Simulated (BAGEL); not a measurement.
# ROHF/cc-pVDZ (density fitting with qzvpp-jkfit) run of C2H4F2S+ (SMILES FC[S+]CF)

Aim: the energy change on altering one bond length of C2H4F2S+ at ROHF/cc-pVDZ (density fitting with qzvpp-jkfit), from 2 runs. 

The results are computed with BAGEL 1.2.2.

1 further run of the same task is left out (set aside as unsound or not needed).

### 1 The molecule

C2H4F2S+: 9 atoms, total charge +1, spin state doublet. SMILES: `FC[S+]CF`. Geometry: relaxed at GFN2-xTB. This is one conformer, not always the lowest.

Bond lengths: F1–C2 1.334 Å, C2–S3 1.829 Å, S3–C4 1.829 Å, C4–F5 1.334 Å, C2–H6 1.103 Å, C2–H7 1.099 Å, C4–H8 1.103 Å, C4–H9 1.100 Å. Some angles: F1–C2–S3 110.9°, C2–S3–C4 100.9°, S3–C4–F5 110.9°, F1–C2–H6 109.0°, F1–C2–H7 109.7°, S3–C2–H6 109.3°, S3–C2–H7 107.6°, S3–C4–H8 109.2°, S3–C4–H9 107.7°, F5–C4–H8 109.0°.

### 2 The energy at ROHF/cc-pVDZ (density fitting with qzvpp-jkfit)

Input file job.json:

```json
{ "bagel": [

{
  "title": "molecule",
  "basis": "cc-pvdz.json",
  "df_basis": "qzvpp-jkfit",
  "angstrom": true,
  "geometry": [
    { "atom": "F", "xyz": [   -0.203600,    0.259570,   -1.634880 ] },
    { "atom": "C", "xyz": [    0.934590,    0.437860,   -0.963110 ] },
    { "atom": "S", "xyz": [    0.938310,   -0.537130,    0.584340 ] },
    { "atom": "C", "xyz": [   -0.836200,   -0.493940,    1.024090 ] },
    { "atom": "F", "xyz": [   -1.389590,    0.662740,    0.656920 ] },
    { "atom": "H", "xyz": [    1.044980,    1.507810,   -0.720500 ] },
    { "atom": "H", "xyz": [    1.782440,    0.096600,   -1.573850 ] },
    { "atom": "H", "xyz": [   -1.357280,   -1.320050,    0.512350 ] },
    { "atom": "H", "xyz": [   -0.913650,   -0.613460,    2.114640 ] }
  ]
},
{
  "title": "rohf",
  "charge": 1,
  "nopen": 1
},
{
  "title": "print",
  "file": "orbitals.molden",
  "orbitals": true
}

]}
```

The basis set cc-pVDZ is read from a file made from the Basis Set Exchange's data (not shown).

Command:

```bash
$ BAGEL_NUM_THREADS=1 BAGEL job.json > job.out
```

What it wrote:

```text
* using 1 threads per process

  ===============================================================
  ===============================================================

  *** Geometry ***

  { "atom" : "F", "xyz" : [     -0.384748,      0.490516,     -3.089475 ] },
  { "atom" : "C", "xyz" : [      1.766119,      0.827435,     -1.820014 ] },
  { "atom" : "S", "xyz" : [      1.773149,     -1.015029,      1.104243 ] },
  { "atom" : "C", "xyz" : [     -1.580189,     -0.933411,      1.935250 ] },
  { "atom" : "F", "xyz" : [     -2.625945,      1.252397,      1.241399 ] },
  { "atom" : "H", "xyz" : [      1.974726,      2.849348,     -1.361548 ] },
  { "atom" : "H", "xyz" : [      3.368323,      0.182548,     -2.974145 ] },
  { "atom" : "H", "xyz" : [     -2.564887,     -2.494533,      0.968201 ] },
  { "atom" : "H", "xyz" : [     -1.726548,     -1.159271,      3.996090 ] },

  Number of auxiliary basis functions:      504

  Since a DF basis is specified, we compute 2- and 3-index integrals:
    o Being stored without compression. Storage requirement is 0.036 GB

  Number of basis functions:       94
  Number of electrons      :       50

    * METHOD: MOLECULE                             0.40

  *** Open-shell HF ***

  === Nuclear Repulsion ===
   245.4554592540

      * DIIS with orbital gradients will be used.

  === ROHF iteration (cc-pvdz.json) ===
      0       -673.89116703          0.02900182           0.21
      1       -674.05380497          0.01775324           0.20
      2       -674.10448053          0.01034062           0.22
      3       -674.13308221          0.00138881           0.20
      4       -674.13431770          0.00042005           0.20
      5       -674.13449211          0.00015571           0.20
      6       -674.13452387          0.00004879           0.20
      7       -674.13453576          0.00002489           0.22
      8       -674.13453739          0.00001371           0.19
      9       -674.13453802          0.00000582           0.19
     10       -674.13453805          0.00000295           0.19
     11       -674.13453808          0.00000105           0.19
     12       -674.13453804          0.00000036           0.19
     13       -674.13453805          0.00000017           0.19
     14       -674.13453806          0.00000011           0.20
     15       -674.13453806          0.00000007           0.19
     16       -674.13453806          0.00000004           0.19
     17       -674.13453807          0.00000003           0.19
     18       -674.13453807          0.00000001           0.19
    * SCF iteration converged.

    * S^2 (ROHF) is 0.7500

    * Permanent dipole moment:
           (   -1.315133,     0.760776,    -0.806849) a.u.

    * METHOD: ROHF                                 4.03

    * METHOD: PRINT                                0.02

  ===============================================================
```

Wall time 4.8 s (1 thread of Intel Xeon Platinum 8259CL at 2.50GHz (Skylake/Cascade Lake), shared host); peak memory 0.14 GiB.

### 3 The distorted shape

Input file calc.json:

```json
{ "bagel" : [

{
  "title" : "molecule",
  "basis" : "cc-pvdz.json",
  "df_basis" : "qzvpp-jkfit",
  "angstrom" : true,
  "geometry" : [
    { "atom" : "F", "xyz" : [   -0.258797,   -0.275428,   -1.756190 ] },
    { "atom" : "C", "xyz" : [    0.879393,   -0.097138,   -1.084420 ] },
    { "atom" : "S", "xyz" : [    0.883113,   -1.072128,    0.463030 ] },
    { "atom" : "C", "xyz" : [   -0.891397,   -1.028938,    0.902780 ] },
    { "atom" : "F", "xyz" : [   -1.444787,    0.127742,    0.535610 ] },
    { "atom" : "H", "xyz" : [    1.044980,    1.507810,   -0.720500 ] },
    { "atom" : "H", "xyz" : [    1.727243,   -0.438398,   -1.695160 ] },
    { "atom" : "H", "xyz" : [   -1.412477,   -1.855048,    0.391040 ] },
    { "atom" : "H", "xyz" : [   -0.968847,   -1.148458,    1.993330 ] }
  ]
},
{
  "title" : "rohf",
  "charge" : 1,
  "nopen" : 1
},
{
  "title" : "print",
  "file" : "orbitals.molden",
  "orbitals" : true
}

]}
```

The basis set cc-pVDZ is read from a file made from the Basis Set Exchange's data (not shown).

Command:

```bash
$ BAGEL_NUM_THREADS=1 BAGEL calc.json > calc.out
```

What it wrote:

```text
* using 1 threads per process

  ===============================================================
  ===============================================================

  *** Geometry ***

  { "atom" : "F", "xyz" : [     -0.489055,     -0.520483,     -3.318718 ] },
  { "atom" : "C", "xyz" : [      1.661812,     -0.183564,     -2.049257 ] },
  { "atom" : "S", "xyz" : [      1.668842,     -2.026028,      0.875000 ] },
  { "atom" : "C", "xyz" : [     -1.684496,     -1.944411,      1.706007 ] },
  { "atom" : "F", "xyz" : [     -2.730252,      0.241397,      1.012156 ] },
  { "atom" : "H", "xyz" : [      1.974726,      2.849348,     -1.361548 ] },
  { "atom" : "H", "xyz" : [      3.264016,     -0.828452,     -3.203388 ] },
  { "atom" : "H", "xyz" : [     -2.669195,     -3.505533,      0.738959 ] },
  { "atom" : "H", "xyz" : [     -1.830855,     -2.170271,      3.766848 ] },

  Number of auxiliary basis functions:      504

  Since a DF basis is specified, we compute 2- and 3-index integrals:
    o Being stored without compression. Storage requirement is 0.036 GB

  Number of basis functions:       94
  Number of electrons      :       50

    * METHOD: MOLECULE                             0.40

  *** Open-shell HF ***

  === Nuclear Repulsion ===
   243.2740610904

      * DIIS with orbital gradients will be used.

  === ROHF iteration (cc-pvdz.json) ===
      0       -673.80565016          0.02893252           0.21
      1       -673.95832435          0.01841449           0.20
      2       -674.01058117          0.01119166           0.22
      3       -674.04350579          0.00150693           0.20
      4       -674.04558466          0.00066562           0.20
      5       -674.04617681          0.00038197           0.20
      6       -674.04639769          0.00013088           0.20
      7       -674.04648997          0.00006978           0.24
      8       -674.04650243          0.00004117           0.19
      9       -674.04650753          0.00002738           0.19
     10       -674.04650979          0.00001874           0.19
     11       -674.04651139          0.00001024           0.19
     12       -674.04651192          0.00000496           0.19
     13       -674.04651231          0.00000298           0.19
     14       -674.04651242          0.00000159           0.20
     15       -674.04651244          0.00000083           0.19
     16       -674.04651247          0.00000039           0.19
     17       -674.04651249          0.00000020           0.19
     18       -674.04651249          0.00000013           0.19
     19       -674.04651249          0.00000008           0.19
     20       -674.04651250          0.00000006           0.19
     21       -674.04651250          0.00000004           0.19
     22       -674.04651250          0.00000002           0.19
     23       -674.04651250          0.00000001           0.20
     24       -674.04651250          0.00000001           0.19
    * SCF iteration converged.

    * S^2 (ROHF) is 0.7500

    * Permanent dipole moment:
           (   -1.312253,     0.624818,    -0.755986) a.u.

    * METHOD: ROHF                                 5.19

    * METHOD: PRINT                                0.02

  ===============================================================
```

Run time: 6 s. Hardware: 1 thread of Intel Xeon Platinum 8259CL at 2.50GHz (Skylake/Cascade Lake), shared host; peak memory 0.14 GiB.

### 4 Summary of results

At ROHF/cc-pVDZ (density fitting with qzvpp-jkfit):

| quantity | value |
| --- | --- |
| first shape: total energy | -674.13454 Eh |
| first shape: ⟨S²⟩ | 0.750 |
| distorted shape: total energy | -674.04651 Eh |
| distorted shape: ⟨S²⟩ | 0.750 |
| energy change with the C2–H6 bond stretched from 1.103 to 1.654 Å | 2.395 eV |

**Reading.** With the C2–H6 bond stretched from 1.103 to 1.654 Å the energy rises by 2.40 eV (231 kJ/mol). The first shape isn't relaxed at this level, so the change isn't measured from a minimum.
